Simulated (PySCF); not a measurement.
**One shape, several levels: doublet C2H2S+**

We compute a comparison of 5 runs (U-r2SCAN/def2-SVPD, U-revPBE/def2-SVPD, U-wB97X/def2-SVPD, UCAM-B3LYP/def2-SVPD, USVWN5/def2-SVPD) of doublet C2H2S+. Input form: a Python script.

Program for the calculation: PySCF 2.14.0.

4 further runs of the same task are left out: 2 that didn't finish, 2 set aside as unsound or not needed.

## Step 1: The molecule

C2H2S+ has 5 atoms, charge +1, and is taken as a doublet. As SMILES of the parent species, `C#CS`. The shape is that of a PBE0-D4/def2-TZVP optimisation. That shape belongs to the parent species and isn't relaxed for this state.

Bond lengths: C1–C2 1.204 Å, C2–S3 1.679 Å, C1–H4 1.064 Å, S3–H5 1.346 Å. Angles: C1–C2–S3 175.2°, C2–C1–H4 179.3°, C2–S3–H5 96.7°.

## Step 2: A single-point energy at U-r2SCAN/def2-SVPD (run 1)

job.py reads:

```python
from pyscf import gto, dft

mol = gto.M(
    atom=[
    ('C', (-1.196800, -0.342000, 0.001900)),
    ('C', (0.000700, -0.223700, 0.026100)),
    ('S', (1.678900, -0.197600, 0.083400)),
    ('H', (-2.256800, -0.433400, -0.021800)),
    ('H', (1.823900, 1.123100, -0.131000)),
],
    basis='def2-svpd',
    max_memory=1860,
    spin=1,
    charge=1,
    verbose=3,
)

mf = dft.UKS(mol, xc='r2scan')
mf.grids.level = 5
mf.conv_tol = 1e-10
mf.kernel()
if not mf.converged:
    mf = mf.newton().run(mf.mo_coeff, mf.mo_occ)

e_final = mf.e_tot
print('E(%s) = %.9f' % ('R2SCAN', e_final))
```

Command:

```sh
$ OMP_NUM_THREADS=1 python job.py
```

The program printed:

```text
WARN: HOMO -0.275218755223618 >= LUMO -0.275218755223619

converged SCF energy = -474.928103875905  <S^2> = 0.76433273  2S+1 = 2.0142817
E(R2SCAN) = -474.928103876
```

It took 85 s on 1 thread of Arm Neoverse V1, shared host; peak memory 0.47 GiB.

## Step 3: The energy at U-revPBE/def2-SVPD (run 2)

geometry.xyz reads:

```xyz
5
C2H2S
C     -1.196800    -0.342000     0.001900
C      0.000700    -0.223700     0.026100
S      1.678900    -0.197600     0.083400
H     -2.256800    -0.433400    -0.021800
H      1.823900     1.123100    -0.131000
```

input.py reads:

```python
from pyscf import gto, dft

molecule = gto.M(
    atom='geometry.xyz',
    verbose=3,
    basis='def2-svpd',
    charge=1,
    spin=1,
    max_memory=1860,
)

mf = dft.UKS(molecule, xc='revpbe')
mf.conv_tol = 1e-10
mf.grids.level = 5
mf.kernel()
if not mf.converged:
    mf = mf.newton().run(mf.mo_coeff, mf.mo_occ)

e_final = mf.e_tot
print('E = %.10f Eh' % e_final)
```

Command:

```sh
$ OMP_NUM_THREADS=1 python input.py
```

The program printed:

```text
WARN: HOMO -0.266833812630003 >= LUMO -0.266833812630004

converged SCF energy = -474.920315108054  <S^2> = 0.75641179  2S+1 = 2.0064015
E = -474.9203151081 Eh
```

Run time: 26 s. Hardware: 1 thread of Arm Neoverse V1, shared host; peak memory 0.4 GiB.

Runs 3 to 4 aren't shown in full; the table further down has their settings and results.

## Step 4: The energy at USVWN5/def2-SVPD (run 5)

calc.py reads:

```python
from pyscf import gto, dft

system = gto.M(
    atom='''
C     -2.261624    -0.646286     0.003590
C      0.001323    -0.422732     0.049322
S      3.172661    -0.373410     0.157603
H     -4.264734    -0.819007    -0.041196
H      3.446671     2.122351    -0.247554
''',
    verbose=3,
    basis='def2-svpd',
    charge=1,
    unit='bohr',
    max_memory=1860,
    spin=1,
)

mf = dft.UKS(system)
mf.xc = 'svwn'
mf.conv_tol = 1e-10
mf.grids.level = 5
mf.kernel()
if not mf.converged:
    mf = mf.newton().run(mf.mo_coeff, mf.mo_occ)

energy = mf.e_tot
print('E(%s) = %.9f' % ('SVWN5', energy))
```

Command:

```sh
$ OMP_NUM_THREADS=1 python calc.py
```

The program printed:

```text
converged SCF energy = -472.912070443429  <S^2> = 0.75286173  2S+1 = 2.0028597
E(SVWN5) = -472.912070443
```

It took 17 s on 1 thread of Arm Neoverse V1, shared host; peak memory 0.27 GiB.

## Step 5: The series

| run | level | energy (Eh) | HOMO energy (eV) | LUMO energy (eV) | ⟨S²⟩ | wall time |
| --- | --- | --- | --- | --- | --- | --- |
| 1 | U-r2SCAN/def2-SVPD | -474.928104 | -14.20 | -12.41 | 0.764 | 85 s |
| 2 | U-revPBE/def2-SVPD | -474.920315 | -13.76 | -12.55 | 0.756 | 26 s |
| 3 | U-wB97X/def2-SVPD | -474.971722 | -17.40 | -9.60 | 0.774 | 39 s |
| 4 | UCAM-B3LYP/def2-SVPD | -474.963537 | -16.36 | -10.57 | 0.770 | 36 s |
| 5 | USVWN5/def2-SVPD | -472.912070 | -13.81 | -12.96 | 0.753 | 17 s |

## Step 6: Outcome

| quantity | value |
| --- | --- |
| run 5: total energy | -472.91207 Eh |
| run 5: HOMO energy (highest over α and β) | -13.81 eV |
| run 5: LUMO energy (lowest over α and β) | -12.96 eV |
| run 5: ⟨S²⟩ | 0.753 |

**Reading.** Totals of different functionals can't be ranked against each other. All runs together took 3.4 min, the longest 85 s.
